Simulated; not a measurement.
Start from `C=C1C=C1S` and change one atom or group to get `C=C1C=C1C`.

PBE0-D4/def2-TZVP geometries, multiplicity 1. Each molecule was computed in one conformer, which needn't be the lowest.

```json
{"property": "LUMO energy (ωB97M-V/def2-TZVPP) / eV", "`C=C1C=C1S`": "1.72"}
{"property": "HOMO energy (PBE/def2-TZVPP) / eV", "`C=C1C=C1S`": "-4.83"}
{"property": "HOMO energy (ωB97M-V/def2-TZVPP) / eV", "`C=C1C=C1S`": "-7.90"}
{"property": "HOMO–LUMO gap (PBE0/def2-TZVPP) / eV", "`C=C1C=C1S`": "5.40"}
{"property": "LUMO energy (B3LYP/def2-TZVPP) / eV", "`C=C1C=C1S`": "-0.64"}
{"property": "ideal-gas entropy at 298 K and 1 bar (rigid rotor, harmonic PBE0-D4/def2-TZVP) / J/(mol·K)", "`C=C1C=C1S`": "310"}
```

Problem. What does the change do to each property? (An estimate is asked.)

Solution. Computed: 
```
                                                                                  property  `C=C1C=C1C`  shift
                                                     LUMO energy (ωB97M-V/def2-TZVPP) / eV         2.05   0.33
                                                         HOMO energy (PBE/def2-TZVPP) / eV        -4.73   0.10
                                                     HOMO energy (ωB97M-V/def2-TZVPP) / eV        -7.87   0.03
                                                      HOMO–LUMO gap (PBE0/def2-TZVPP) / eV         5.61   0.21
                                                       LUMO energy (B3LYP/def2-TZVPP) / eV        -0.38   0.26
ideal-gas entropy at 298 K and 1 bar (rigid rotor, harmonic PBE0-D4/def2-TZVP) / J/(mol·K)          306     -4
```

With PBE0 the HOMO rises by 0.09 eV and the LUMO rises by 0.29 eV, so the gap widens by about 0.20 eV. PBE moves the HOMO by 0.10 eV and ωB97M-V by 0.03 eV. The zero-point energy changes by 73.7 kJ/mol with +6 modes.

B3LYP here is the variant with VWN-RPA as its local correlation; programs differ in this.

Positive LUMOs are unbound, so they and the gaps depend on the basis.

Wall-clock times of runs on species here (9 to 11 atoms): PBE0-D4/def2-TZVPP single point (2 runs), 3.8 to 4 s each; B97M-V/def2-TZVPP single point (2 runs), 12 to 14 s each; wB97M-V/def2-TZVPP single point (2 runs), 16 to 17 s each; PBE0-D4/def2-TZVP relaxation (2 runs), 31 s each; PBE0-D4/def2-TZVP vibrational analysis (2 runs), 2.9 to 3.7 min each. They ran on 2 threads of Arm Neoverse V1. The hosts were shared, and the program was a development build.
